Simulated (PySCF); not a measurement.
Geometries of 5 isomers of C4H6O2, from PBE0-D3(BJ)/def2-SVP geometry optimisation, gas phase in PySCF. One conformer each, no zero-point energy, no frequencies.

Question: Which is lowest in electronic energy at this level?
A.
```xyz
12
angstrom
C      1.941    0.084    0.275
C      0.622    0.158   -0.429
O      0.483    0.431   -1.596
C     -0.622   -0.158    0.430
C     -1.941   -0.084   -0.275
O     -0.484   -0.432    1.597
H      1.906    0.637    1.224
H      2.734    0.465   -0.380
H      2.151   -0.965    0.541
H     -2.151    0.965   -0.542
H     -1.905   -0.637   -1.224
H     -2.734   -0.465    0.379
```
B.
```xyz
12
angstrom
C     -2.140    0.473    0.142
C     -1.059   -0.134   -0.346
C      0.200   -0.369    0.424
C      1.446   -0.050   -0.363
O      1.506    0.076   -1.557
O      2.520    0.049    0.431
H     -2.170    0.860    1.165
H     -3.039    0.605   -0.466
H     -1.053   -0.497   -1.379
H      0.289   -1.437    0.700
H      0.219    0.185    1.375
H      3.276    0.221   -0.151
```
C.
```xyz
12
angstrom
C     -0.761    1.115   -0.739
C     -0.207    0.041   -0.162
C     -0.707   -1.359   -0.325
C      0.990    0.181    0.714
O      1.530   -0.752    1.255
O      1.425    1.441    0.856
H     -0.347    2.113   -0.581
H     -1.640    1.019   -1.382
H     -0.945   -1.803    0.654
H     -1.603   -1.389   -0.960
H      0.069   -2.000   -0.771
H      2.195    1.392    1.442
```
D.
```xyz
12
angstrom
C      1.396   -0.340    0.610
C      0.069   -0.590   -0.050
C     -1.096    0.355    0.264
C     -0.979    0.707   -1.210
O     -1.524    1.416   -1.989
O      0.058   -0.141   -1.435
H      2.190   -0.913    0.110
H      1.658    0.728    0.564
H      1.363   -0.647    1.667
H     -0.205   -1.657   -0.016
H     -0.874    1.186    0.948
H     -2.055   -0.105    0.538
```
E.
```xyz
12
angstrom
C     -1.794   -0.424   -0.460
C     -0.426   -0.264    0.152
O      0.329    0.611   -0.649
C      1.599    0.846   -0.217
C      2.195    0.298    0.833
O      2.764   -0.147    1.753
H     -2.407   -1.105    0.147
H     -1.716   -0.835   -1.477
H     -2.306    0.548   -0.518
H      0.090   -1.244    0.224
H     -0.498    0.141    1.182
H      2.178    1.552   -0.815
```

Answer: C. That is methacrylic acid (`C=C(C)C(=O)O`), 3.8 kcal/mol below the next.

```json
{"SMILES": "C=C(C)C(=O)O", "atoms numbered as above": "[CH2:1]=[C:2]([CH3:3])[C:4](=[O:5])[OH:6]", "E (Eh)": "-305.92266", "relative (kcal/mol)": "0.0", "relative (kJ/mol)": "0.0", "dipole (D)": "1.55"}
{"SMILES": "C[C@H]1CC(=O)O1", "atoms numbered as above": "[CH3:1][C@H:2]1[CH2:3][C:4](=[O:5])[O:6]1", "E (Eh)": "-305.91654", "relative (kcal/mol)": "3.8", "relative (kJ/mol)": "16.1", "dipole (D)": "4.30"}
{"SMILES": "C=CCC(=O)O", "atoms numbered as above": "[CH2:1]=[CH:2][CH2:3][C:4](=[O:5])[OH:6]", "E (Eh)": "-305.91467", "relative (kcal/mol)": "5.0", "relative (kJ/mol)": "21.0", "dipole (D)": "1.59"}
{"SMILES": "CC(=O)C(C)=O", "atoms numbered as above": "[CH3:1][C:2](=[O:3])[C:4]([CH3:5])=[O:6]", "E (Eh)": "-305.91035", "relative (kcal/mol)": "7.7", "relative (kJ/mol)": "32.3", "dipole (D)": "0.00"}
{"SMILES": "CCOC=C=O", "atoms numbered as above": "[CH3:1][CH2:2][O:3][CH:4]=[C:5]=[O:6]", "E (Eh)": "-305.84819", "relative (kcal/mol)": "46.7", "relative (kJ/mol)": "195.5", "dipole (D)": "1.17"}
```

As drawn, the lowest has an O–H bond and a C(=O)–O unit, which the highest lacks; the highest has cumulated double bonds, which the lowest lacks.

Cost: 5 timed runs behind this (PBE0-D3(BJ)/def2-SVP geometry optimisation; inputs of 12 atoms) took 30 to 62 s of wall time each (median 40 s), on one thread of various Arm Neoverse processors (where recorded). Some hosts were shared, so the times are rough.
